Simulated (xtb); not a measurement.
xtb input:

```bash
xtb mol.xyz --gfn 1 --sp --chrg -1 --uhf 0
```
mol.xyz:
```
8

S      0.00049414     0.06450114     1.16622654
C     -0.00143610     1.37701627     0.02005522
C      0.00130320    -1.23742310     0.00830037
C     -0.00137378     0.74802200    -1.22132953
C      0.00011948    -0.68488477    -1.24455526
H      0.00253092    -2.28684857     0.26962575
H     -0.00241967     1.31834414    -2.14933417
H      0.00030568    -1.27989620    -2.15474108
```

Problem. What final total energy does it print?

Solution. -13.88286 Eh (GFN1-xTB).
